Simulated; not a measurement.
InS (Pnnm, No. 58) was calculated with PBEsol (plane waves, PAW).

Numerical settings: plane-wave cutoff 520 eV, 8×4×8 k mesh (along the axes of the cell as run), Fermi–Dirac smearing 0.01 eV, scalar-relativistic PAW data made under PBE.

Cell (measured lattice):

InS is taken in the orthorhombic space group Pnnm (No. 58), Pearson symbol oP8. Cell: a = 4.443 Å, b = 10.642 Å, c = 3.940 Å, α = β = γ = 90.00°. In on 4g sees 3 S at 2.556–2.578 Å (trigonal pyramidal). S on 4g has 3 In at 2.556–2.578 Å (trigonal pyramidal). (Neighbours: up to the widest gap in distance over summed covalent radii, below 1.35, at either atom; cation-cation and far metal-metal contacts left out.)

### Question
Estimate the band gap, smallest direct gap on the k points sampled and Γ–Γ gap that the calculation returns.

### Answer

band gap: 0.66 eV
smallest direct gap on the k points sampled: 1.42 eV
Γ–Γ gap: 2.18 eV

Note: cell and atoms aren't relaxed at this level (pressure -1.0 GPa).

Spin–orbit coupling is not included.

The result took very roughly 40 core-seconds.
